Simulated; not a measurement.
For 1T (CdI2-type) TaS2 (undistorted form, which takes a superstructure on cooling), PBEsol (plane waves, PAW) gives:

| Property | Value |
|---|---|
| lattice parameter a | 3.319 Å |
| lattice parameter c | 5.938 Å |

### Question
What does HSE06 (PAW) give for the same quantities?

### Answer

- lattice constant a: 3.357 Å (increases by 1.1 %)
- lattice parameter c: 6.617 Å (grows by 11 %)

Changes are worked out from the printed values.

Unless a cell is named, each level is at its own relaxed cell (PBEsol 18.88, HSE06 21.52 Å³/atom).

Levels without +SOC leave out spin–orbit coupling, which shifts energies and cells of such heavy elements.

Caveats: the cell comes from a level without a dispersion term, which matters for the spacing of layers, chains or molecules (PBEsol, HSE06). The program's density-functional and Hartree–Fock values are scalar-relativistic unless marked +SOC, with PAW data made under PBE.
